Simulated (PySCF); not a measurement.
# N2H3 (hydrazinyl radical): UBLYP/def2-TZVP

Aim: the energy change on altering one bond length of N2H3 (hydrazinyl radical) at UBLYP/def2-TZVP, from 2 runs. Input form: a Python script.

Program for the calculation: PySCF 2.14.0.

2 further runs of the same task are left out: 2 set aside as unsound or not needed. Runs told in other sessions of the task aren't counted.

## (1) The molecule

The species is N2H3 (5 atoms), meant as a doublet with charge 0. SMILES: `[NH]N`. Geometry: relaxed at GFN2-xTB. This is one conformer, not always the lowest.

Bond lengths: N1–N2 1.335 Å, N1–H3 1.020 Å, N2–H4 1.011 Å, N2–H5 1.017 Å. Angles: N1–N2–H4 112.8°, N1–N2–H5 121.7°, N2–N1–H3 109.8°, H4–N2–H5 116.1°.

## (2) The energy at UBLYP/def2-TZVP

calc.py reads:

```python
from pyscf import gto, dft

mol = gto.M(
    atom='''
N     -0.330645    -1.522137     0.845199
N     -0.238616     0.476154    -0.691413
H      1.420602    -1.869223     1.570532
H     -1.971117     1.091884    -1.206968
H      1.119757     1.823302    -0.517350
''',
    basis='def2-tzvp',
    unit='bohr',
    verbose=4,
    spin=1,
    max_memory=1860,
)

myscf = dft.UKS(mol)
myscf.xc = 'blyp'
myscf.grids.level = 5
myscf.conv_tol = 1e-10
myscf.kernel()
if not myscf.converged:
    myscf = myscf.newton().run(myscf.mo_coeff, myscf.mo_occ)

e_final = myscf.e_tot
print('E(%s) = %.9f' % ('BLYP', e_final))
```

Run with:

```
OMP_NUM_THREADS=1 python calc.py
```

The program printed:

```text
PySCF version 2.14.0

[... 56 lines left out ...]
WARN: HOMO -0.163377308390935 >= LUMO -0.163377308390931
[... 46 lines left out ...]
converged SCF energy = -111.246307074784  <S^2> = 0.75264992  2S+1 = 2.0026482
E(BLYP) = -111.246307075
```

Run time: 14 s. Hardware: 1 thread of Arm Neoverse V1, shared host; peak memory 0.39 GiB.

## (3) The distorted shape at the same level

input.py reads:

```python
from pyscf import gto, dft

molecule = gto.M(
    atom='''
N     -0.358256    -2.121658     1.306207
N     -0.238616     0.476154    -0.691413
H      1.392991    -2.468744     2.031541
H     -1.971117     1.091884    -1.206968
H      1.119757     1.823302    -0.517350
''',
    charge=0,
    basis='def2-tzvp',
    unit='bohr',
    spin=1,
    max_memory=1860,
    verbose=3,
)

calc0 = dft.UKS(molecule)
calc0.xc = 'blyp'
calc0.grids.level = 5
calc0.conv_tol = 1e-10
calc0.kernel()
if not calc0.converged:
    calc0 = calc0.newton().run(calc0.mo_coeff, calc0.mo_occ)

e_final = calc0.e_tot
print('E = %.10f Eh' % e_final)
```

Run with:

```
OMP_NUM_THREADS=1 python input.py
```

The program printed:

```text
WARN: HOMO -0.20423798804001 >= LUMO -0.204237988040006

converged SCF energy = -111.1940590092  <S^2> = 0.75338875  2S+1 = 2.0033859
E = -111.1940590092 Eh
```

Wall time 15 s (1 thread of Arm Neoverse V1, shared host); peak memory 0.39 GiB.

## (4) Results

At UBLYP/def2-TZVP:

| quantity | value |
| --- | --- |
| first shape: total energy | -111.24631 Eh |
| first shape: dipole moment | 2.62 D |
| first shape: HOMO energy (highest over α and β) | -3.62 eV |
| first shape: LUMO energy (lowest over α and β) | -1.94 eV |
| first shape: ⟨S²⟩ | 0.753 |
| distorted shape: total energy | -111.19406 Eh |
| distorted shape: dipole moment | 2.15 D |
| distorted shape: HOMO energy (highest over α and β) | -5.26 eV |
| distorted shape: LUMO energy (lowest over α and β) | -3.50 eV |
| distorted shape: ⟨S²⟩ | 0.753 |
| energy change with the N1–N2 bond stretched from 1.335 to 1.735 Å | 1.422 eV |

In words: With the N1–N2 bond stretched from 1.335 to 1.735 Å the energy rises by 1.42 eV (33 kcal/mol). The first shape isn't relaxed at this level, so the change isn't measured from a minimum.
